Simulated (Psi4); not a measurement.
**AlH3Cl− (SMILES [H][Al-]([H])([H])[Cl]) at B2PLYP/6-311+G(d,p) (density fitting, density fitting for correlation, sweep point 4)**

What is the vertical electron affinity of AlH3Cl− at B2PLYP/6-311+G** (density fitting, density fitting for correlation, sweep point 4)? 

The calculation is run with Psi4 1.11.

4 further runs of the same task are left out: 4 set aside as unsound or not needed.

### 1 The system as given

AlH3Cl− has 5 atoms, charge -1, and is taken as a singlet. SMILES: `[H][Al-]([H])([H])[Cl]`. The shape comes from GFN2-xTB, which is rough for such elements, and wasn't checked as a minimum.

Bond lengths: Al1–Cl2 2.096 Å, Al1–H3 1.609 Å, Al1–H4 1.608 Å, Al1–H5 1.609 Å. Angles: Cl2–Al1–H3 107.0°, Cl2–Al1–H4 107.2°, Cl2–Al1–H5 107.4°, H3–Al1–H4 111.6°, H3–Al1–H5 111.7°, H4–Al1–H5 111.8°.

### 2 The energy at B2PLYP/6-311+G(d,p) (density fitting, density fitting for correlation, sweep point 4)

The input, calc.inp:

```
memory 1.6 GB

molecule m {
  -1 1
  Al    -0.002450     0.000420    -0.134210
  Cl     0.013850    -0.018360     1.961810
  H      1.532100     0.011680    -0.616990
  H     -0.775390     1.334390    -0.590440
  H     -0.768110    -1.328130    -0.620160
  units angstrom
  symmetry c1
}

set {
  basis 6-311+G**
  reference rks
  puream true
  scf_type df
  num_frozen_docc 10
  dft_radial_points 50
  dft_spherical_points 194
}

energy('b2plyp')
print_variables()
```

Launch:

```sh
$ psi4 calc.inp calc.out -n 1
```

calc.out:

```text
[...]
  Running in c1 symmetry.
[...]
  Nuclear repulsion =   78.229455153542773
[...]
  Multiplicity = 1
[...]
  Nalpha       = 17
  Nbeta        = 17
[...]
    Number of basis functions: 78
[...]
   @DF-RKS iter   1:  -704.13522801511704   -5.05444e-01   4.48472e-03 DIIS/ADIIS
[...]
   @DF-RKS iter   7:  -704.20261819027382   -1.41258e-08   4.16337e-07 DIIS
[...]
    Orbital Energies [Eh]
    ---------------------
    Doubly Occupied:
       1A   -102.700781     2A    -56.819583     3A     -9.698686
       4A     -7.337412     5A     -7.335025     6A     -7.335023
       7A     -4.217548     8A     -2.674613     9A     -2.671685
      10A     -2.671679    11A     -0.722607    12A     -0.302403
      13A     -0.203510    14A     -0.203382    15A     -0.203367
      16A     -0.134027    17A     -0.133666
[...]
  @DF-RKS Final Energy:  -704.20261819027382
   => Energetics <=
    Nuclear Repulsion Energy =             78.2294551535427729
    One-Electron Energy =               -1137.6911110401570113
    Two-Electron Energy =                 378.2902648054976567
    DFT Exchange-Correlation Energy =     -23.0312271091573635
    Empirical Dispersion Energy =           0.0000000000000000
    VV10 Nonlocal Energy =                  0.0000000000000000
    Total Energy =                       -704.2026181902739381
[...]
 Multipole Moments:
 ------------------------------------------------------------------------------------
     Multipole            Electronic (a.u.)      Nuclear  (a.u.)        Total (a.u.)
 ------------------------------------------------------------------------------------
 L = 1.  Multiply by 2.5417464519 to convert [e a0] to [Debye]
 Dipole X            :          0.0298465           -0.0271630            0.0026835
 Dipole Y            :         -0.0555028            0.0423776           -0.0131251
 Dipole Z            :          5.4549783           -4.3269246            1.1280537
 Magnitude           :                                                    1.1281332
[...]
```

Wall time 2 s (1 thread of Intel Xeon Platinum 8488C (Sapphire Rapids), shared host); peak memory 0.3 GiB.

### 3 Doublet [AlH3Cl]2−

The input, input.dat:

```
memory 1600 mb

molecule geom {
  -2 2
  Al    -0.002450     0.000420    -0.134210
  Cl     0.013850    -0.018360     1.961810
  H      1.532100     0.011680    -0.616990
  H     -0.775390     1.334390    -0.590440
  H     -0.768110    -1.328130    -0.620160
  symmetry c1
}

set {
  basis                6-311+G**
  reference            uks
  puream               true
  scf_type             df
  num_frozen_docc      10
  dft_radial_points    50
  dft_spherical_points 194
  maxiter              150
}

E, wfn = energy("b2plyp", return_wfn=True)
```

Launch:

```sh
$ psi4 -i input.dat -o output.dat -n 1
```

output.dat:

```text
[...]
  Running in c1 symmetry.
[...]
  Nuclear repulsion =   78.229455153542773
[...]
  Multiplicity = 2
[...]
  Nalpha       = 18
  Nbeta        = 17
[...]
    Number of basis functions: 78
[...]
   @DF-UKS iter   1:  -703.78549098296116   -1.55707e-01   5.96057e-03 DIIS/ADIIS
[...]
   @DF-UKS iter  10:  -704.03406416733560   -6.62451e-07   6.34956e-07 DIIS
[...]
   @S^2 Observed:                7.500637439E-01
[...]
    Orbital Energies [Eh]
    ---------------------
    Alpha Occupied:
       1A   -102.591109     2A    -56.698919     3A     -9.589187
       4A     -7.227752     5A     -7.225448     6A     -7.225446
       7A     -4.096916     8A     -2.554009     9A     -2.550883
      10A     -2.550878    11A     -0.613225    12A     -0.186651
      13A     -0.092736    14A     -0.092722    15A     -0.086745
      16A     -0.013667    17A     -0.013312    18A      0.189358
    Alpha Virtual:
      19A      0.251806    20A      0.251823    21A      0.259224
      22A      0.324315    23A      0.337334    24A      0.337335
      25A      0.390382    26A      0.401426    27A      0.401882
[...]
  @DF-UKS Final Energy:  -704.03406416733560
   => Energetics <=
    Nuclear Repulsion Energy =             78.2294551535427729
    One-Electron Energy =               -1141.4310115518433122
    Two-Electron Energy =                 382.2362819976172545
    DFT Exchange-Correlation Energy =     -23.0687897666524684
    Empirical Dispersion Energy =           0.0000000000000000
    VV10 Nonlocal Energy =                  0.0000000000000000
    Total Energy =                       -704.0340641673357140
[...]
 Multipole Moments:
 ------------------------------------------------------------------------------------
     Multipole            Electronic (a.u.)      Nuclear  (a.u.)        Total (a.u.)
 ------------------------------------------------------------------------------------
 L = 1.  Multiply by 2.5417464519 to convert [e a0] to [Debye]
 Dipole X            :          0.0667627           -0.0271630            0.0395997
 Dipole Y            :         -0.1051017            0.0423776           -0.0627241
 Dipole Z            :         10.4832887           -4.3269246            6.1563641
 Magnitude           :                                                    6.1568110
[...]
```

Wall time 2.7 s (1 thread of Intel Xeon Platinum 8488C (Sapphire Rapids), shared host); peak memory 0.3 GiB.

### 4 Outcome

At B2PLYP/6-311+G** (density fitting, density fitting for correlation, sweep point 4), 10 core orbitals frozen:

```
                                                                    quantity          value
                                               singlet AlH3Cl−: total energy  -704.27830 Eh
                          singlet AlH3Cl−: HOMO energy (SCF part's orbitals)       -3.64 eV
                          singlet AlH3Cl−: LUMO energy (SCF part's orbitals)        4.24 eV
      singlet AlH3Cl−: HOMO–LUMO gap (to an unbound level, set by the basis)        7.88 eV
                                            doublet [AlH3Cl]2−: total energy  -704.11099 Eh
doublet [AlH3Cl]2−: HOMO energy (SCF part's orbitals) (highest over α and β)        5.15 eV
 doublet [AlH3Cl]2−: LUMO energy (SCF part's orbitals) (lowest over α and β)        6.85 eV
                                                    doublet [AlH3Cl]2−: ⟨S²⟩          0.750
                         vertical electron affinity (to the doublet dianion)      -4.553 eV
```

In words: The dianion lies 4.55 eV (439 kJ/mol) above the anion: the electron isn't bound at this level, and such a value depends on the basis. The HOMO (doublet [AlH3Cl]2−) lies at positive energy, 5.15 eV; only total energies tell whether the electron is bound.
